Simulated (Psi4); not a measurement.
# CHNS (isothiocyanic acid) at CCSD/def2-TZVP

Aim: the energy change on altering one bond length of CHNS (isothiocyanic acid) at CCSD/def2-TZVP, from 2 runs. 

The results are computed with Psi4 1.11.

## 1. The structure to begin with

CHNS has 4 atoms, charge 0, and is taken as a singlet. As SMILES, `N=C=S`. The coordinates come from a PBE0-D4/def2-TZVP relaxation.

Bond lengths: N1–C2 1.197 Å, C2–S3 1.563 Å, N1–H4 1.004 Å. Angles: N1–C2–S3 174.4°, C2–N1–H4 132.5°.

## 2. The energy at CCSD/def2-TZVP

Contents of calc.in:

```
memory 2.2 GB

molecule {
  0 1
  N     -0.250070     0.634650    -0.475270
  C      0.306250    -0.206190     0.170680
  S      1.162880    -1.237190     0.975330
  H     -1.219070     0.808720    -0.670740
  symmetry c1
}

set {
  basis           def2-TZVP
  puream          true
  e_convergence   1e-09
  d_convergence   1e-08
  scf_type        pk
  num_frozen_docc 7
}

energy('ccsd')
```

Started as:

```
$ psi4 -i calc.in -o calc.out -n 1
```

calc.out:

```text
[...]
  Running in c1 symmetry.
[...]
  Nuclear repulsion =   80.201261281549932
[...]
  Multiplicity = 1
[...]
  Nalpha       = 15
  Nbeta        = 15
[...]
    Number of basis functions: 105
[...]
   @RHF iter   1:  -490.39515146720453   -5.69983e-01   3.81472e-03 DIIS/ADIIS
[...]
   @RHF iter  14:  -490.46106870476183   -3.35376e-12   5.16495e-09 DIIS
[...]
    Orbital Energies [Eh]
    ---------------------
    Doubly Occupied:
       1A    -91.958945     2A    -15.603960     3A    -11.385096
       4A     -8.965480     5A     -6.647370     6A     -6.645005
       7A     -6.644739     8A     -1.282746     9A     -1.050989
      10A     -0.821346    11A     -0.612151    12A     -0.573079
      13A     -0.567486    14A     -0.388890    15A     -0.373142
[...]
  @RHF Final Energy:  -490.46106870476183
   => Energetics <=
    Nuclear Repulsion Energy =             80.2012612815499324
    One-Electron Energy =                -834.2838134210705903
    Two-Electron Energy =                 263.6214834347588294
    Total Energy =                       -490.4610687047618285
[...]
 Multipole Moments:
 ------------------------------------------------------------------------------------
     Multipole            Electronic (a.u.)      Nuclear  (a.u.)        Total (a.u.)
 ------------------------------------------------------------------------------------
 L = 1.  Multiply by 2.5417464519 to convert [e a0] to [Debye]
 Dipole X            :          0.8828993           -1.6999670           -0.8170677
 Dipole Y            :         -1.0299179            1.2503437            0.2204258
 Dipole Z            :          0.8057727           -1.0236483           -0.2178756
 Magnitude           :                                                    0.8738747
[...]
      * MP2 total energy                      = -490.976094736761809
[...]
      * CCSD total energy                     = -490.986763307692058
[...]
```

It took 33 s on 1 thread of AMD EPYC 7R43 (Zen 3), shared host; peak memory 1.2 GiB.

## 3. The distorted shape, same level

Contents of chns.in:

```
memory 2200 mb

molecule {
  0 1
  N     -0.19786944     1.14996827    -0.84271770
  C      0.85342299    -0.43898905     0.37795089
  S      2.47221908    -2.38729668     1.89851902
  H     -2.30370843     1.52825931    -1.26751490
  units bohr
  symmetry c1
}

set reference rhf
set puream true
set e_convergence 1e-09
set d_convergence 1e-08
set scf_type pk
set num_frozen_docc 7

e_tot = energy('ccsd/def2-TZVP')
print_variables()
```

Started as:

```
$ psi4 -i chns.in -o chns.out -n 1
```

chns.out:

```text
[...]
  Running in c1 symmetry.
[...]
  Nuclear repulsion =   79.537326750817002
[...]
  Multiplicity = 1
[...]
  Nalpha       = 15
  Nbeta        = 15
[...]
    Number of basis functions: 105
[...]
   @RHF iter   1:  -490.38030300217156   -6.34718e-01   3.65329e-03 ADIIS/DIIS
[...]
   @RHF iter  14:  -490.44291609296346   -2.89901e-12   5.19187e-09 DIIS
[...]
    Orbital Energies [Eh]
    ---------------------
    Doubly Occupied:
       1A    -91.956443     2A    -15.613445     3A    -11.380328
       4A     -8.963002     5A     -6.644900     6A     -6.642537
       7A     -6.642253     8A     -1.270390     9A     -1.044749
      10A     -0.770997    11A     -0.607947    12A     -0.568596
      13A     -0.563545    14A     -0.384888    15A     -0.369967
[...]
  @RHF Final Energy:  -490.44291609296346
   => Energetics <=
    Nuclear Repulsion Energy =             79.5373267508170017
    One-Electron Energy =                -833.1125095448651336
    Two-Electron Energy =                 263.1322667010846885
    Total Energy =                       -490.4429160929634577
[...]
 Multipole Moments:
 ------------------------------------------------------------------------------------
     Multipole            Electronic (a.u.)      Nuclear  (a.u.)        Total (a.u.)
 ------------------------------------------------------------------------------------
 L = 1.  Multiply by 2.5417464519 to convert [e a0] to [Debye]
 Dipole X            :          0.8984568           -1.8338526           -0.9353959
 Dipole Y            :         -1.0130003            1.2743951            0.2613948
 Dipole Z            :          0.7947108           -1.0506562           -0.2559455
 Magnitude           :                                                    1.0043907
[...]
      * MP2 total energy                      = -490.962005345602449
[...]
      * CCSD total energy                     = -490.972164225103597
[...]
```

It took 33 s on 1 thread of AMD EPYC 7R43 (Zen 3), shared host; peak memory 1.2 GiB.

## 4. What came out

Level: CCSD/def2-TZVP, 7 core orbitals frozen.

| quantity | value |
| --- | --- |
| first shape: total energy | -490.98676 Eh |
| first shape: HOMO energy (Hartree–Fock orbitals) | -10.15 eV |
| first shape: LUMO energy (Hartree–Fock orbitals) | 2.55 eV |
| first shape: HOMO–LUMO gap (Hartree–Fock orbitals) | 12.70 eV |
| first shape: correlation energy (7 core orbitals frozen) | -525.7 mEh |
| first shape: T1 diagnostic | 0.019 |
| distorted shape: total energy | -490.97216 Eh |
| distorted shape: HOMO energy (Hartree–Fock orbitals) | -10.07 eV |
| distorted shape: LUMO energy (Hartree–Fock orbitals) | 2.00 eV |
| distorted shape: HOMO–LUMO gap (Hartree–Fock orbitals) | 12.07 eV |
| distorted shape: correlation energy (7 core orbitals frozen) | -529.2 mEh |
| distorted shape: T1 diagnostic | 0.019 |
| energy change with the N1–H4 bond stretched from 1.004 to 1.154 Å | 0.397 eV |

In words: With the N1–H4 bond stretched from 1.004 to 1.154 Å the energy rises by 0.40 eV (9.2 kcal/mol). The first shape isn't relaxed at this level, so the change isn't measured from a minimum.
